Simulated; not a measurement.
Reactions of C$_{3}$H$_{6}$N$_{2}$O, SMILES `C=NC(=N)OC`.

Isolated molecules relaxed with PBE0-D4/def2-TZVP; ΔE leaves out vibrations. CCSD(T)/CBS adds triple-zeta CCSD(T) − MP2 to the extrapolated MP2 energy (def2 sets, frozen cores). This one scheme is used for every species, atoms too. No spin–orbit coupling; open shells (•) take unrestricted orbitals. Spin–orbit coupling would lower the free atoms: a little for C, O. One conformer a species, not always the lowest.

Q: Order these by ΔE at CCSD(T)/CBS, lowest first. (Estimate.)
A. `C=NC(=N)OC` + H₂O → `COC(=N)O` + `C=N`
B. `C=NC(=N)OC` + H₂ → `C=NC=N` + CH₃OH
C. `C=NC(=N)OC` + HCl → `COC(=N)Cl` + `C=N`
D. `C=NC(=N)OC` → `[CH2]` (triplet) + `C=NC(=N)O`
E. `C=NC(=N)OC` + H₂S → `C=NC(=N)S` + CH₃OH
F. `C=NC(=N)OC` → `N/C=C(\N)C=O`
G. `C=NC(=N)OC` → 3 C• + 6 H• + 2 N• + O•

A: F (-12.1 kcal/mol), B (-4.7 kcal/mol), A (+3.2 kcal/mol), E (+7.7 kcal/mol), C (+12.6 kcal/mol), D (+93.6 kcal/mol), G (+1159.7 kcal/mol).

Largest T1 diagnostic: 0.016, for `N/C=C(\N)C=O`.

Wall times of runs on species here (2 to 12 atoms): PBE0-D4/def2-TZVP relaxation (14 runs), 0.15 s to 2 min each; PBE0-D4/def2-TZVP vibrational analysis (13 runs), 0.15 s to 3.1 min each. They ran on 2 to 4 threads of various AMD EPYC and Arm Neoverse processors (where recorded). Some hosts were shared, and the program was a development build.
